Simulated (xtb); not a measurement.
C$_{3}$H$_{3}$ (SMILES [C]#CC), doublet, geometry from GFN2-xTB. Base run: xtb with GFN2-xTB.

xtb was given this input:
```
$ xtb mol.xyz --gfn 2 --chrg 0 --uhf 1 --json

# file mol.xyz
6

C      0.00175930    -0.00079138     0.33446282
C      0.00804284    -0.00361788     1.52903105
C     -0.00590540     0.00265640    -1.12268107
H      0.03996787     1.03022063    -1.47944750
H      0.85747672    -0.55120368    -1.48748952
H     -0.92082503    -0.46849982    -1.47793980
```

Each row names what was changed in the base input (with any setting that the change needs).

```tsv
change	ΔE vs base (kcal/mol)	SCF cycles	dipole (D)
base	0.000	10	1.79
charge = 0; multiplicity = 4	163.4	10	2.15
charge = 1; multiplicity = 3	357.0	11	-
charge = 1; multiplicity = 1	344.0	17	-
charge = -1; multiplicity = 1	-132.5	11	-
charge = 2; multiplicity = 2	885.0	17	-
charge = 0; multiplicity = 6	331.4	10	2.33
```

All states are at the same geometry, so the differences are vertical. In GFN-xTB differences between charges lack an empirical shift and aren't ionisation energies, and spin states lack spin polarisation.
